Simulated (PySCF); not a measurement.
Geometry:
```json
{"atom": "C1", "x (Å)": "1.984", "y (Å)": "-0.177", "z (Å)": "-0.643"}
{"atom": "C2", "x (Å)": "1.004", "y (Å)": "-0.337", "z (Å)": "0.251"}
{"atom": "P3", "x (Å)": "-0.268", "y (Å)": "0.885", "z (Å)": "0.703"}
{"atom": "C4", "x (Å)": "-1.804", "y (Å)": "-0.017", "z (Å)": "0.178"}
{"atom": "H5", "x (Å)": "2.054", "y (Å)": "0.720", "z (Å)": "-1.267"}
{"atom": "H6", "x (Å)": "2.760", "y (Å)": "-0.937", "z (Å)": "-0.782"}
{"atom": "H7", "x (Å)": "0.986", "y (Å)": "-1.253", "z (Å)": "0.858"}
{"atom": "H8", "x (Å)": "-0.122", "y (Å)": "1.722", "z (Å)": "-0.445"}
{"atom": "H9", "x (Å)": "-1.737", "y (Å)": "-0.429", "z (Å)": "-0.839"}
{"atom": "H10", "x (Å)": "-2.659", "y (Å)": "0.673", "z (Å)": "0.237"}
{"atom": "H11", "x (Å)": "-1.992", "y (Å)": "-0.838", "z (Å)": "0.886"}
```

Geometry: PBE0-D3(BJ)/def2-SVP; GIAO shifts from PySCF 2.14.0 with density-fitted response routines, gas phase, non-relativistic, averaged over equivalent atoms.

At PBE0/pcSseg-0 (54 basis functions, 3.1 s wall time on 1 thread of an Intel Xeon Platinum 8375C, shared host):
```
     atoms  δ (ppm)
        C2    146.7
        C1    135.9
        C4      8.0
        P3   -150.2
        H6     6.06
        H7     6.03
        H5     5.95
        H8     4.18
H9/H10/H11     1.07
```

Shifts are taken against calculated references (same method and geometry level): $^{13}$C (σ = 193.52 ppm), $^{1}$H (σ = 32.83 ppm) vs TMS; H3PO4 for $^{31}$P (σ = 281.41 ppm).

Q: Estimate the result of repeating the calculation with PBE0/cc-pVTZ.

A: 
```tsv
atoms	δ at PBE0/cc-pVTZ	change
C2	145.8	-0.9
C1	127.7	-8.2
C4	8.7	+0.7
P3	-84.8	+65.4
H6	5.74	-0.32
H7	6.41	+0.38
H5	5.86	-0.09
H8	4.01	-0.17
H9/H10/H11	1.13	+0.06
```

References, each an isolated molecule treated in the same way: $^{13}$C (σ = 187.29 ppm), $^{1}$H (σ = 31.29 ppm) against TMS; H3PO4 for $^{31}$P (σ = 319.75 ppm).

The largest change is at P3 (phosphorus bonded to 2 C, H). Cost: 222 basis functions, 17 s wall time on 1 thread of an Intel Xeon Platinum 8375C, shared host. The order of the carbon signals is the same at both levels.

Experimental scales use liquid or dissolved standards, which lie at an offset from isolated H3PO4.
